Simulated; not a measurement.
The input, for the program:

```yaml
crystal:
  periodic: [false, false, false]
  atoms:
    - {symbol: Si, position_ang: [0.000000, -0.047060, 0.551810]}
    - {symbol: B, position_ang: [0.000000, -0.060513, -1.363344]}
    - {symbol: H, position_ang: [0.000000, 1.171072, 1.447364]}
    - {symbol: H, position_ang: [0.000000, 0.789266, -2.200146]}
basis:
  gaussian: {orbitals: cc-pVDZ}
magnetization: {spin_polarized: false, initial_magnetization: 3}
correlation: {method: bccd_t, electrons: outside_noble_gas}
```

```sh
$ dft run in.yaml --threads 1 --pin off --events-out ev --progress --plain --max-ram 2816MiB --backend cpu
```

Log:

```
404 factors; integrals over basis functions are off by at most 1.4e-3 eV
mean field evaluation 1: about -8560.3148 eV, gradient 1.0e1 eV
mean field evaluation 2: about -8560.3534 eV, gradient 1.0e1 eV
mean field evaluation 4: about -8561.6860 eV, gradient 1.6e0 eV
mean field evaluation 8: about -8561.7368 eV, gradient 3.1e-1 eV
mean field evaluation 16: about -8561.7410 eV, gradient 2.5e-6 eV
mean field evaluation 32: about -8559.5421 eV, gradient 1.4e-1 eV
mean field -8561.74099792 eV, -314.6381783172 hartree, gradient 2.5e-6 eV, S^2 3.750000; 1 other end points of the search recorded, 0 dependent functions left out
mean field evaluation 64: about -8561.8378 eV, gradient 1.6e-1 eV
determinant -8561.74099792 eV, -314.6381783172 hartree, with singles and doubles -8566.16321992 eV, -314.8006919779 hartree
determinant -8559.54240160 eV, -314.5573813925 hartree, with singles and doubles -8563.96008516 eV, -314.7197282689 hartree
6 core orbitals not correlated: weight in the atoms' cores, before any rotation towards them, 1.000 or more for the frozen orbitals, at most 0.000 for the correlated occupied ones
reference -8561.74099792 eV, -314.6381783172 hartree; 6, 3 occupied and 30, 33 virtual orbitals, 404 factors
second order -3.45692455 eV of doubles, -0.05887686 eV of singles
cycle   1  -4.42139068 eV  change    8.3e-4 eV  update   6.8e-3
cycle   2  -4.41864120 eV  change    2.7e-3 eV  update   2.9e-3
cycle   3  -4.41730826 eV  change    1.3e-3 eV  update   1.9e-3
cycle   4  -4.41765252 eV  change   -3.4e-4 eV  update   8.9e-4
cycle   5  -4.41792772 eV  change   -2.8e-4 eV  update   3.1e-4
cycle   6  -4.41794910 eV  change   -2.1e-5 eV  update   1.1e-4
cycle   7  -4.41797802 eV  change   -2.9e-5 eV  update   4.8e-5
cycle   8  -4.41798078 eV  change   -2.8e-6 eV  update   2.0e-5
cycle   9  -4.41797554 eV  change    5.2e-6 eV  update   9.2e-6
perturbative correction -0.13770133 eV, -0.0050604305 hartree
Total energy: -8566.29667480 eV, -314.8055963544 hartree
```

For the same geometry and basis RCCSDTQ lies 42.2 meV lower.

Ran on 1 thread of AMD EPYC 7R13, shared host: 1.9 s wall, 0.17 GiB peak host memory.
